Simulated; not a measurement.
in.yaml

```yaml
crystal:
  periodic: [false, false, false]
  atoms:
    - {symbol: Ge, position_ang: [0.000000, 0.000000, 0.000000]}
    - {symbol: B, position_ang: [0.000000, 0.000000, 2.178800]}
basis:
  gaussian: {orbitals: cc-pVDZ, fitting: {mean_field: def2-universal-jkfit}}
total_charge: 1
correlation: {active_space: {window: {electrons: 4, orbitals: 4}}}
scf: {lower_state_search: off}
magnetization: {spin_polarized: true, initial_magnetization: 2}
```

```sh
$ dft run in.yaml --threads 1 --pin off --events-out ev --progress --plain --max-ram 2393MiB
```

**Question.** One thing in this input was set wrong on purpose, beside settings that are merely unusual. What is the gravest fault, and what does the program do?

**Answer.** Active space on unrestricted orbitals. How the run ends: refused.
```
Error: invalid value for `correlation.active_space`: it starts from restricted Hartree–Fock orbitals; set hamiltonian.xc: hf without magnetization.spin_polarized
```

Run time: the run behind this (2 atoms in its input) lasted 0.03 s of wall time on one thread of Arm Neoverse V2. The host was shared, and the program was a development build.
